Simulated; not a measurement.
Input for the program: R-SVWN5/def2-TZVPPD on CH4O (SMILES CO) with ghost functions. Files ending in .json are basis or fitting sets from the Basis Set Exchange.

Input:
```yaml
crystal:
  periodic: [false, false, false]
  atoms:
    - {symbol: C, position_ang: [-0.18959984, -0.35027155, 0.18298513]}
    - {symbol: O, position_ang: [0.48929812, -0.80551941, 1.35222821]}
    - {symbol: H, position_ang: [-0.90401098, 0.44544238, 0.41406080]}
    - {symbol: H, position_ang: [-0.72878482, -1.20179257, -0.22782492]}
    - {symbol: H, position_ang: [0.51964067, 0.01102285, -0.56553982]}
    - {symbol: H, position_ang: [0.93739835, -0.05470029, 1.77985290]}
basis:
  gaussian:
    orbitals: def2-TZVPPD.json
    ghost_atoms:
      - {symbol: O, position_ang: [0.81213645, 0.88640196, 3.56206110]}
      - {symbol: C, position_ang: [0.00173729, 0.25227382, 4.19935512]}
      - {symbol: O, position_ang: [-0.65399710, -0.81543094, 3.77385373]}
      - {symbol: H, position_ang: [-0.28227712, 0.50576499, 5.22848937]}
      - {symbol: H, position_ang: [-0.36563109, -1.00671939, 2.83763486]}
hamiltonian:
  xc: {name: SVWN5}
scf: {lower_state_search: off}
```

Predict the final total energy.

-114.8416 hartree.
